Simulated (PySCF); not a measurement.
Molecule: SMILES C(=C)OCC, C₄H₈O.

Bonds (- single, = double, # triple, : aromatic): C1=C2, C2-O3, O3-C4, C4-C5. C1 carries H6, H7; C2 carries H8; C4 carries H9, H10; C5 carries H11, H12, H13. H7 is cis to O3; H6 is trans to O3.

Frames of a GFN2-xTB Langevin trajectory at 200 K; GIAO PBE0/pcSseg-1 shieldings in PySCF 2.14.0 with density-fitted response routines, gas phase, non-relativistic; equivalent atoms averaged within each frame.

References, each an isolated molecule treated in the same way: ¹³C (186.93 ppm) and ¹H (31.72 ppm) against TMS; ¹⁷O (336.08 ppm) against H2O. The references are static minima.

Q: How do the shifts (ppm) fluctuate along the trajectory?

A: 
```csv
time (fs),C2,C1,C4,C5,O3,H8,H6,H7,H9/H10,H11/H12/H13
optimised geometry,160.2,86.7,64.5,17.1,145.9,6.77,4.12,4.02,3.71,1.40
250,167.8,95.1,63.8,14.8,161.5,7.03,4.73,4.11,3.23,1.03
425,160.4,85.7,69.4,17.6,150.3,6.04,3.52,4.51,4.40,1.15
625,159.0,84.5,61.5,17.4,137.8,7.15,4.30,4.20,4.24,1.59
800,161.5,84.9,69.3,16.6,168.5,7.51,4.50,4.72,4.00,1.58
1000,163.4,91.2,66.6,27.2,151.5,6.84,4.71,4.45,4.30,2.32
mean of frames,162.4,88.3,66.1,18.7,153.9,6.91,4.35,4.40,4.04,1.53
standard deviation,3.4,4.7,3.5,4.9,11.7,0.54,0.50,0.25,0.47,0.51
```

5 frames give an uncertainty of the mean of about the standard deviation over 2.2 at best, since frames this close in time may not be independent; classical motion lacks zero-point vibration, and the reference would need the same averaging.

Time and hardware: 6 timed runs behind this (PBE0/pcSseg-1 NMR shielding; inputs of 13 atoms) needed 5.4 to 37 s of wall time each (median 22 s), on one thread of Intel Xeon at 2.5 GHz (where recorded). Some hosts were shared with other jobs, which can slow a run.
